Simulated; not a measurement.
An input meant for C2H7Al⁻, that is AlH2Et with one electron more (charge -1, doublet; atoms displaced at random, 0.15 Å in each coordinate).

```yaml
crystal:
  periodic: [false, false, false]
  atoms:
    - {symbol: Al, position_ang: [0.590773, 1.464004, 0.613990]}
    - {symbol: H, position_ang: [2.247764, 1.504587, 0.657806]}
    - {symbol: H, position_ang: [0.025736, 2.834634, 0.549718]}
    - {symbol: C, position_ang: [-0.115594, -0.166577, 0.518447]}
    - {symbol: C, position_ang: [-0.540205, -0.903487, -0.911509]}
    - {symbol: H, position_ang: [-1.019288, -0.134045, 1.108493]}
    - {symbol: H, position_ang: [0.160736, -0.731923, 1.208217]}
    - {symbol: H, position_ang: [-1.257092, -1.802356, -0.928470]}
    - {symbol: H, position_ang: [-0.952348, -0.232490, -1.469957]}
    - {symbol: H, position_ang: [0.576539, -1.098058, -1.373125]}
basis:
  gaussian: {orbitals: "6-31G*"}
total_charge: -1
magnetization: {spin_polarized: true, initial_magnetization: 1}
hamiltonian: {xc: {name: M06-2X}}
output: {forces: true}
```

```sh
$ dft run in.yaml --threads 4 --pin off --events-out ev --progress --plain --max-ram 3916MiB
```

It prints (some lines left out):

```
Error: YAML parse error: error: line 18 column 19: hamiltonian.xc: no functional is named "M06-2X"; the names, which are not case-sensitive, are SVWN5, SPW92, PBE, PBE0, PBEsol, revPBE, revPBE0, RPBE, rPW86-PBE, HSE06, wPBEh, LC-wPBE, HISS, HF, BLYP, B3LYP, B3LYP5, BHLYP, CAM-B3LYP, r2SCAN, r2SCANh, r2SCAN0, r2SCAN50, B97, wB97, wB97X, wB97X-V, B97M-V, wB97M-V, B2PLYP, B2GP-PLYP, PBE0-DH, PBE-QIDH
16 | total_charge: -1
17 | magnetization: {spin_polarized: true, initial_magnetization: 1}
18 | hamiltonian: {xc: {name: M06-2X}}
19 | output: {forces: true}
```

In this input the method's name isn't one that the program takes here. The input was rejected before any iteration.

Cost: the calculation behind this (10 atoms in its input) lasted 0.05 s of wall time on 4 threads of Arm Neoverse V2. The host was shared, and the program was a development build.
